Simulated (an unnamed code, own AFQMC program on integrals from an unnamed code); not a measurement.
# CH3Al (triplet): AFQMC on the coupled-cluster ladder as a fragment species, def2-TZVP, part 2 of 2

unnamed code, Gaussian basis, and an in-house AFQMC program on its integrals; all values are calculated; def2-TZVP, frozen cores. Earlier steps stand in the parts before.

## (12) Phaseless AFQMC, CISD trial on UHF

It reads the integrals that the CCSD(T) run on this determinant wrote.

The run is started by

```bash
$ afqmc ham --method phaseless --trial cisd --walkers 2100 --populations 20 --least-time 60 --time-step 0.005 --steps-per-block 50 --equilibration-blocks 28 --max-blocks 4000 --target-error 0.00019 --factor-cut 1e-05 --start spin_pure --seed 7354 --release-times 0.24,0.51,0.99,1.62,2.4 --release-step 0.03 --release-every 3 --taylor-order 6
```

What it wrote:

```text
orbitals 80  electrons 6 4  factors 569 of 571
reference energy -281.47263029 Eh
CCSD correlation -0.23387201 Eh in 11 cycles, weight of the determinant in the CISD state 0.8932
energy of the start -281.706224 Eh
 block  time / (1/Eh)  mean weight  energy / Eh
     1     0.250  1.0000  -281.704957
     2     0.500  1.0003  -281.707918
     3     0.750  1.0000  -281.710079
     4     1.000  0.9998  -281.711582
     5     1.250  1.0001  -281.713132
     6     1.500  0.9998  -281.713539
     7     1.750  1.0004  -281.714995
     8     2.000  1.0001  -281.714313
     9     2.250  1.0001  -281.714899
    10     2.500  1.0004  -281.714471
    11     2.750  0.9997  -281.715239
    12     3.000  1.0000  -281.715793
    13     3.250  0.9999  -281.714597
    14     3.500  1.0004  -281.715016
    15     3.750  1.0005  -281.715256
    16     4.000  0.9994  -281.716096
    17     4.250  1.0000  -281.716128
    18     4.500  1.0000  -281.717069
    19     4.750  0.9999  -281.716365
    20     5.000  1.0002  -281.716235
    21     5.250  1.0001  -281.716199
    22     5.500  1.0003  -281.716475
    23     5.750  1.0001  -281.717760
    24     6.000  1.0006  -281.717577
    25     6.250  0.9998  -281.716881
    26     6.500  1.0001  -281.716651
    27     6.750  1.0002  -281.715873
    28     7.000  0.9998  -281.716277
    29     7.250  0.9995  -281.715049
    30     7.500  1.0003  -281.716302
    31     7.750  0.9998  -281.716622
    32     8.000  1.0003  -281.715977
    33     8.250  1.0000  -281.716746
    34     8.500  0.9997  -281.717902
    35     8.750  1.0002  -281.717690
    36     9.000  1.0001  -281.717650
    37     9.250  0.9998  -281.717078
    38     9.500  1.0005  -281.716384
    39     9.750  0.9995  -281.715992
    40    10.000  1.0000  -281.715910
    41    10.250  0.9998  -281.715604
    42    10.500  0.9997  -281.716792
    43    10.750  0.9998  -281.716528
    44    11.000  1.0000  -281.715794
    45    11.250  1.0001  -281.715941
    46    11.500  1.0000  -281.717415
    47    11.750  1.0002  -281.716721
    48    12.000  0.9999  -281.716280
    49    12.250  1.0001  -281.716767
    50    12.500  0.9993  -281.716694
    51    12.750  1.0000  -281.716010
    52    13.000  0.9997  -281.716650
    53    13.250  1.0004  -281.716415
    54    13.500  0.9996  -281.716185
    55    13.750  0.9999  -281.716505
    56    14.000  0.9998  -281.715901
    57    14.250  0.9996  -281.715961
    58    14.500  0.9998  -281.715725
    59    14.750  1.0000  -281.715944
    60    15.000  0.9997  -281.718367
    61    15.250  1.0003  -281.716639
    62    15.500  0.9999  -281.716342
    63    15.750  1.0001  -281.717114
    64    16.000  0.9995  -281.716161
    65    16.250  0.9995  -281.716852
    66    16.500  1.0002  -281.716876
    67    16.750  0.9998  -281.717860
    68    17.000  1.0007  -281.716888
    69    17.250  0.9996  -281.716369
    70    17.500  1.0001  -281.716692
    71    17.750  0.9999  -281.715086
    72    18.000  1.0005  -281.716608
    73    18.250  0.9999  -281.716425
    74    18.500  1.0004  -281.715719
    75    18.750  1.0001  -281.715136
    76    19.000  1.0004  -281.715909
    77    19.250  0.9997  -281.716039
    78    19.500  1.0003  -281.715704
error from the spread of 20 populations
released: time / (1/Eh)  energy / Eh  error  mean overlap
  0.24  -281.716522  0.000184  1.0013
  0.51  -281.716726  0.000157  0.9952
  0.99  -281.716541  0.000134  0.9977
  1.62  -281.716701  0.000135  0.9919
  2.40  -281.716858  0.000193  0.9804
energy -281.716438 +/- 0.000174 Eh
```

Energy -7665.8948 ± 0.0047 eV. Caveats: constraint bias not in the error.

## (13) Phaseless AFQMC, single-determinant trial on UHF

It reads the integrals that the CCSD(T) run on this determinant wrote.

The run is started by

```bash
$ afqmc ham --method phaseless --trial hf --walkers 2100 --populations 20 --least-time 40 --time-step 0.005 --steps-per-block 20 --equilibration-blocks 112 --max-blocks 4000 --target-error 0.0009500000000000001 --factor-cut 1e-05 --start spin_pure --seed 7162 --taylor-order 6
```

What it wrote:

```text
orbitals 80  electrons 6 4  factors 569 of 571
reference energy -281.47263029 Eh
CCSD correlation -0.23387201 Eh in 11 cycles, weight of the determinant in the CISD state 0.8932
energy of the start -281.472811 Eh
 block  time / (1/Eh)  mean weight  energy / Eh
     1     0.100  1.0017  -281.531957
     2     0.200  1.0017  -281.573230
     3     0.300  1.0019  -281.604619
     4     0.400  1.0012  -281.626724
     5     0.500  1.0014  -281.641659
     6     0.600  1.0012  -281.654940
     7     0.700  1.0008  -281.664238
     8     0.800  1.0006  -281.670985
     9     0.900  1.0008  -281.678137
    10     1.000  1.0006  -281.681596
    17     1.700  1.0002  -281.705093
    25     2.500  1.0000  -281.711511
    33     3.300  0.9998  -281.713942
    41     4.100  0.9996  -281.715439
    49     4.900  1.0004  -281.714011
    57     5.700  1.0003  -281.716469
    65     6.500  1.0002  -281.720616
    73     7.300  1.0002  -281.719736
    81     8.100  0.9998  -281.708465
    89     8.900  1.0003  -281.717149
    97     9.700  1.0009  -281.718609
   105    10.500  1.0001  -281.714176
   113    11.300  1.0002  -281.723781
   121    12.100  1.0008  -281.721198
   129    12.900  0.9997  -281.714480
   137    13.700  0.9998  -281.718497
   145    14.500  1.0002  -281.712928
   153    15.300  1.0007  -281.711086
   161    16.100  1.0003  -281.719410
   169    16.900  1.0006  -281.719037
   177    17.700  0.9994  -281.715523
   185    18.500  0.9999  -281.718560
   193    19.300  1.0000  -281.709218
   201    20.100  0.9997  -281.715161
   209    20.900  1.0001  -281.716058
   217    21.700  0.9998  -281.711203
   225    22.500  1.0000  -281.719196
   233    23.300  1.0001  -281.716210
   241    24.100  0.9997  -281.714899
   249    24.900  0.9994  -281.720054
   257    25.700  1.0004  -281.723214
   265    26.500  0.9996  -281.722830
   273    27.300  0.9996  -281.712345
   281    28.100  0.9997  -281.721520
   289    28.900  0.9996  -281.713724
   297    29.700  1.0005  -281.709869
   305    30.500  0.9994  -281.717064
   313    31.300  1.0003  -281.724365
   321    32.100  0.9994  -281.715681
   329    32.900  0.9995  -281.716758
   337    33.700  1.0004  -281.707072
error from the spread of 20 populations
energy -281.716767 +/- 0.000918 Eh
```

Hardware: 1 × NVIDIA H100 80GB HBM3 with 2 threads of AMD EPYC 7R13 (Zen 3), shared host.

Energy -7665.9037 ± 0.0250 eV. Caveats: constraint bias not in the error.

## (14) Free-projection AFQMC, CISD trial on UHF

It reads the integrals that the CCSD(T) run on this determinant wrote.

The run is started by

```bash
$ afqmc ham --method free --trial cisd --walkers 2100 --time-step 0.03 --max-blocks 4000 --target-error 0.00038 --factor-cut 1e-05 --seed 5414 --times 0,0.21,0.42,0.81,1.2,1.8,2.4,3 --taylor-order 8
```

What it wrote:

```text
orbitals 80  electrons 6 4  factors 569 of 571
reference energy -281.47263029 Eh
CCSD correlation -0.23387201 Eh in 11 cycles, weight of the determinant in the CISD state 0.8932
repeat  energy at the last time / Eh  error
    10  -281.716658  0.000339
    20  -281.716320  0.000204
    30  -281.716352  0.000152
time / (1/Eh)  energy / Eh  error  mean overlap
  0.00  -281.706504  0.000040  1.1198
  0.21  -281.711741  0.000055  1.1160
  0.42  -281.713822  0.000055  1.1151
  0.81  -281.715371  0.000083  1.1155
  1.20  -281.715894  0.000069  1.1182
  1.80  -281.716178  0.000106  1.1229
  2.40  -281.716416  0.000128  1.1207
  3.00  -281.716369  0.000148  1.1278
energy -281.716369 +/- 0.000148 Eh
```

Hardware: 1 × NVIDIA H100 80GB HBM3 with 2 threads of AMD EPYC 7R13 (Zen 3), shared host.

Energy -7665.8929 ± 0.0040 eV. Caveats: remainder of the start not in the error.

## (15) All levels side by side

On the UHF determinant, counted from CCSDT(Q) (a yardstick, not exact):

| level | energy (eV) | from CCSDT(Q) (kcal/mol) | statistical error (kcal/mol) |
| --- | --- | --- | --- |
| HF | -7659.2605 | +153.16 |  |
| MP2 | -7664.9554 | +21.83 |  |
| CCSD | -7665.6244 | +6.40 |  |
| CCSD(T) | -7665.8684 | +0.78 |  |
| CCSDT(Q) | -7665.9021 | 0.00 |  |
| Phaseless AFQMC, CISD trial, step 0.005, 2100 walkers | -7665.8948 | +0.17 | 0.11 |
| Phaseless AFQMC, single-determinant trial, step 0.005, 2100 walkers | -7665.9037 | -0.04 | 0.58 |
| Free-projection AFQMC, CISD trial, step 0.03, 2100 walkers | -7665.8929 | +0.21 | 0.09 |

The functionals' totals stand on their own zeros and serve differences with other points: PBE -7675.257 eV; r2SCAN -7679.123 eV; PBE0 -7676.073 eV; B3LYP -7681.205 eV; wB97M-V -7679.040 eV; B2PLYP -7676.101 eV.

## (16) What came out

This closing draws on all 2 parts.

| quantity | value |
| --- | --- |
| CCSD(T) on UHF from CCSDT(Q) | +0.78 kcal/mol |
| Phaseless AFQMC, CISD trial on UHF from CCSDT(Q) | +0.17 ± 0.11 kcal/mol |
| Phaseless AFQMC, single-determinant trial on UHF from CCSDT(Q) | -0.04 ± 0.58 kcal/mol |
| Free-projection AFQMC, CISD trial on UHF from CCSDT(Q) | +0.21 ± 0.09 kcal/mol |

In words: On UHF the phaseless walk with the CISD trial lies +0.17 kcal/mol from CCSDT(Q), within three error bars. Free projection has no constraint; at the last time it gives +0.21 ± 0.09 kcal/mol, and from a start that isn't spin pure other spins can mix in. Error bars are statistical and leave out the constraint, the time step and what remains of the start.
